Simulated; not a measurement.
The input, for the program:

```yaml
crystal:
  periodic: [false, false, false]
  atoms:
    - {symbol: B, position_ang: [0.000000, 0.000000, 0.000000]}
    - {symbol: H, position_ang: [0.000000, 0.000000, -1.179181]}
    - {symbol: H, position_ang: [0.000000, 0.000000, 1.179181]}
basis:
  gaussian: {orbitals: aug-cc-pVDZ, fitting: {mean_field: def2-universal-jkfit}, point_charges: [{charge: 0.50, position_ang: [3.409, 0.204, -0.707]}]}
total_charge: 1
magnetization: {spin_polarized: true, initial_magnetization: 0}
hamiltonian: {xc: hf}
output: {forces: true, orbitals: {seedname: orbitals}}
```

```sh
$ dft run in.yaml --threads 1 --pin off --events-out ev --progress --plain --max-ram 2393MiB
```

Log:

```
111 factors; integrals over basis functions are off by at most 2.7e-1 eV
mean field evaluation 1: about -690.8113 eV, gradient 5.4e0 eV
mean field evaluation 2: about -691.0865 eV, gradient 1.4e0 eV
mean field evaluation 4: about -691.1077 eV, gradient 4.9e-5 eV
mean field -691.10771386 eV, -25.3977400348 hartree, gradient 4.9e-5 eV, S^2 0.000000; 0 other end points of the search recorded, 0 dependent functions left out
the calculation of the forces begins
reference -691.10771386 eV, -25.3977400348 hartree; 3, 3 occupied and 38, 38 virtual orbitals, 111 factors
Total energy: -691.10771386 eV, -25.3977400348 hartree
Atom 0 at     0.000000     0.000000     0.000000 Å, force    -0.682960    -0.040869     0.111238 eV/Å
Atom 1 at     0.000000     0.000000    -1.179181 Å, force     0.067753     0.004054     0.030944 eV/Å
Atom 2 at     0.000000     0.000000     1.179181 Å, force     0.060127     0.003598    -0.024424 eV/Å
Dipole moment:    -0.049824    -0.002982     0.010038 e Å
```

Forces (eV/Å):
```
B   -0.683 -0.041  0.111
H    0.068  0.004  0.031
H    0.060  0.004 -0.024
```

Ran on 1 thread of Arm Neoverse V2, shared host: 0.06 s wall, 0.06 GiB peak host memory.
